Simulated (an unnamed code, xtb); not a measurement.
Two isomers of C2F2O

Structure a is `O=C(F)[C]F`, a singlet and structure b is `FC1(F)[C]O1`, a singlet. Both are isolated molecules in the gas phase, relaxed with B3LYP/6-31G*, each in the lowest conformer that the search found.

Runs give these differences E(b) − E(a): GFN2-xTB −0.383 eV; HF/STO-3G −0.696 eV (at GFN2-xTB geometries); r2SCAN-D4/def2-SVP +0.092 eV (at GFN2-xTB geometries).

Question: Estimate E(b) − E(a) at the level CCSD(T)/def2-TZVPP.

Answer: Calculated at CCSD(T)/def2-TZVPP: E(b) − E(a) = +0.169 eV, so structure a lies lower.

The same difference at several levels:

```
             level      geometry  E(b) − E(a) (eV)  departure from the last row (eV)  job, with rough time for the two
          GFN2-xTB      GFN2-xTB              −0.383                            −0.553                      optimisation
         HF/STO-3G      GFN2-xTB              −0.696                            −0.865              single point, 0.69 s
r2SCAN-D4/def2-SVP      GFN2-xTB              +0.092                            −0.077               single point, 4.4 s
      B3LYP/6-31G*  B3LYP/6-31G*              +0.245                            +0.075                optimisation, 60 s
     HF/def2-TZVPP  B3LYP/6-31G*              +0.381                            +0.212           part of the CCSD(T) run
    MP2/def2-TZVPP  B3LYP/6-31G*              +0.106                            −0.063           part of the CCSD(T) run
CCSD(T)/def2-TZVPP  B3LYP/6-31G*              +0.169                                               single point, 3.3 min
```

As drawn, b has 2 C–O in place of 1 C=O. Structure a has no ring, b a 3-membered ring.

GFN2-xTB, HF/STO-3G put the two in the other order. The largest departure from CCSD(T)/def2-TZVPP is that of HF/STO-3G, 0.865 eV.

With harmonic frequencies from B3LYP/6-31G* (ideal gas, rigid rotor, one conformer each, 298.15 K, 1 atm): the zero-point term adds +0.031 eV; ΔH is +0.176 and ΔG +0.244 eV.

The correlated steps freeze 5 core orbitals. Mirror images aren't counted in ΔG. Run with the unnamed code, xtb 6.7.1; the last row on 1 thread of Intel(R) Xeon(R) Processor @ 2.50GHz (Skylake/Cascade Lake) on a shared host.

Wall-clock times with 5 atoms in the input: unnamed code (10 runs), 0.31 s to 1.8 min each. They ran on one thread of Intel Xeon at 2.5 GHz (Skylake/Cascade Lake). The machines were shared, and the unnamed code was a development build.
